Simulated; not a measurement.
We consider hcp Y, described by HSE06 (plane waves, PAW).

An unreconstructed slab of the (11-20) face, held at its r²SCAN geometry and not relaxed further under HSE06, has 12 atoms, two equal faces of 36.491 Å² each and an energy of -46207.7099 eV. A bulk cell of 4 atoms with the same orientation and in-plane k mesh has -15404.1699 eV. Energies are extrapolated to zero smearing.

Run with plane-wave cutoff 500 eV, 6×4×1 k mesh (along the axes of the cell as run), Fermi–Dirac smearing 0.1 eV, scalar-relativistic PAW data made under PBE.

Worked out: γ = (E_slab − N E_bulk per atom)/2A = [-46207.7099 − 12 × (-15404.1699/4)]/(2 × 36.491) = 0.0658 eV/Å². With 16.022 J/m² per eV/Å² this is 1.05 J/m², or 2.40 eV per surface cell and face.

Note: exact exchange on metals is sensitive to the k mesh and can open a false gap; the run warned that the count of filled bands differs between k points; the run warned that its SCF threshold was loose for the stress; the run warned of electron density left in the vacuum; the run warned that its exchange threshold was loose for the stress.
